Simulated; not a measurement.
**Isomers**

Structures of C$_{3}$H$_{3}$O (charge +1), closed shell, relaxed at PBE0-D4/def2-TZVP (vibrations not checked; lower isomers may exist, and structures with a doubtful reference or unclear bonds are left out). Basis: def2-TZVPP; cores frozen in the correlated methods. B3LYP uses VWN-RPA correlation.

(1) Rank them by CCSD(T) energy, lowest first, and give each one's height above the lowest. Links in brackets join atoms within 1.22 times the sum of their covalent radii (1.1 for two metals). (Judge from chemistry; the value comes from the calculation.)
A.
C₃H₃O ([CH2][CH][C][O]), total charge +1
```
7
angstrom
C 0.1785 -0.1582 -0.4600
C 0.7212 -1.0542 0.4542
O 1.1625 -1.7796 1.1804
C -0.6137 0.8289 -0.0071
H 0.4426 -0.3274 -1.5015
H -0.8478 0.9559 1.0448
H -1.0433 1.5346 -0.7108
```
B.
C₃H₃O ([CH][C][CH][OH]), total charge +1
```
7
angstrom
C -1.6980 0.0650 -0.3929
C -0.5587 0.1063 0.0059
C 0.7187 0.1961 0.5226
O 1.7505 -0.3208 0.0008
H -2.7076 0.0227 -0.7556
H 0.9115 0.7413 1.4476
H 1.5836 -0.8106 -0.8283
```
C.
C₃H₃O ([OH][C]1[CH][CH]1), total charge +1
```
7
angstrom
C -1.0422 0.1274 -0.5480
C -0.7354 -1.1162 -0.1129
C 0.2566 -0.1835 -0.2343
O 1.4924 0.0704 -0.1057
H -1.8000 0.8206 -0.8889
H -1.0756 -2.1123 0.1374
H 1.7307 0.9822 -0.3470
```

(2) Do PBE-D4, r2SCAN-D4, PBE0-D4, B3LYP-D4, wB97M-V, HF, MP2 give the same order? (Judge from chemistry; the calculation decides.)

No T1 diagnostic of these runs exceeds 0.020.

For scale, one of the runs: CCSD(T)/def2-TZVPP, 166 basis functions, launched by `dft run in.yaml --threads 2 --pin off --events-out ev --progress --plain --max-ram 4352MiB`. Time: 34 s of wall clock on 2 CPU threads of an Arm Neoverse V1; the host was shared. Peak host memory: 1.4 GiB.

Results:

(1) The calculation gives: A (0.000 eV), C (1.021 eV), B (1.495 eV). Heights count from the lowest.

(2) By the calculation: All do.
